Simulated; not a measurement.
Coupled-cluster diagnostics for AlB2.

Geometry of the doublet (r2SCAN-D4/def2-TZVP):

```xyz
3

B    -0.8087    0.4931    0.3004
B    -0.1024   -0.8865    0.4367
Al    0.9111    0.3934   -0.7370
```

Correlated methods freeze 7 core orbitals. At PBE0-D4/def2-TZVP a triplet of charge 1 lies 0.16 eV below the restricted singlet at the same geometry. The structure comes from a short search, and lower isomers may exist.

Geometry of the charge 0 quartet (r2SCAN-D4/def2-TZVP):

```xyz
3

B    -0.966   -0.174   -0.345
B     0.191   -0.906    0.474
Al    0.775    1.080   -0.129
```

(1) Estimate the CCSD(T) correlation energy, the shares of MP2 and (T), T1 and the reference's ⟨S²⟩ for: charge 0, doublet, own geometry in def2-TZVPP; charge 0, doublet, own geometry in def2-TZVPD; charge 0, quartet, own geometry in def2-TZVPP; charge 1, singlet, vertical in def2-TZVPP; charge -1, singlet, vertical in def2-TZVPD; and the rough time on 4 threads of Arm Neoverse V2 on a shared host.

## Answers

(1) 
```
                          state       basis  correlation (eV)  MP2 share (%)  (T) share (%)     T1  ⟨S²⟩ (pure)  wall time                            remarks
charge 0, doublet, own geometry  def2-TZVPP            -7.507           68.8           10.7  0.235  1.92 (0.75)        4 s        large T1, spin-contaminated
charge 0, doublet, own geometry  def2-TZVPD            -7.506           68.8           10.7  0.236  1.92 (0.75)        6 s        large T1, spin-contaminated
charge 0, quartet, own geometry  def2-TZVPP            -6.464           77.9            7.3  0.060  4.06 (3.75)      1.6 s        large T1, spin-contaminated
    charge 1, singlet, vertical  def2-TZVPP            -7.721           86.0            9.6  0.040  0.00 (0.00)        3 s  large T1, restricted SCF unstable
   charge -1, singlet, vertical  def2-TZVPD            -9.348           90.0            9.5  0.036  0.00 (0.00)      1.8 s  large T1, restricted SCF unstable
```
Customary marks for T1 are 0.02 (closed shells), 0.045 (open shells) and about 0.05 (3d metals). T1 exceeds 0.02 in 5 of 5 rows and 0.045 in 3; the higher it lies, the less the single-reference result can be trusted.
